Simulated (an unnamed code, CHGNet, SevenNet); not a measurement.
## Chalcopyrite AgAlS2: properties by level of theory

```
level (code)              lattice constant a (Å)  c axis length (Å)
------------------------  ----------------------  -----------------
CHGNet 0.3.0 (CHGNet)                      5.788             10.350
SevenNet-l3i5 (SevenNet)                   5.748             10.520
LDA (unnamed code)                               5.553             10.408
PBE (unnamed code)                               5.742             10.510
HSE06 (unnamed code)                             5.739             10.392
PBE0 (unnamed code)                              5.738             10.384
```

The unnamed code's density-functional and Hartree–Fock values are scalar-relativistic unless marked +SOC, with PAW data made under PBE.

The unnamed code is a program for electronic structure.
